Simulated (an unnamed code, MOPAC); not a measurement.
Species: glyoxal, C2H2O2, charge 0, multiplicity 1. SMILES: O=CC=O
Geometry: optimised at B3LYP-D3(BJ)/def2-TZVP (unnamed code).

Wanted: vertical ionisation energy to the doublet, in eV. Conventions: frozen cores in correlated levels; no spin-orbit coupling; each state is the SCF solution reached for its charge and spin; 6-311+G** with 5d; six Cartesian d functions in 6-31G* and its kin unless marked 5d; UHF or UKS for open shells; non-relativistic; dispersion terms only where a functional's name holds one. First-principles rows: single points at B3LYP-D3(BJ) geometries (unnamed code). Semi-empirical rows: differences of heats of formation at the shared geometry for vertical values. A UHF reference is markedly spin-contaminated in at least one set, which strains HF and MP2. The Hartree-Fock reference of O=CC=O is unstable towards a lower, spin-broken solution.

```csv
level,program,vertical ionisation energy to the doublet (eV)
MNDO,MOPAC,10.36
HF/6-31G*,unnamed code,9.80
PBE/6-31G*,unnamed code,9.69
PBE/6-311+G**,unnamed code,9.98
B3LYP/3-21G,unnamed code,9.99
MP2/6-31G*,unnamed code,11.65
B3LYP/def2-TZVPD,unnamed code,10.43
wB97M-V/def2-TZVPD,unnamed code,10.65
wB97X-V/def2-TZVPD,unnamed code,10.66
```

No value to compare with is used here. The 6 habitual levels span 9.69 (PBE/6-31G*) to 11.65 eV (MP2/6-31G*); B3LYP/def2-TZVPD gives 10.43.

The levels are drawn from those run, B3LYP/6-31G* more often than the rest, none by its result; left out are runs that failed, that the program found above a lower state of the same kind, or whose <S^2> lies over 0.5 above the pure value.
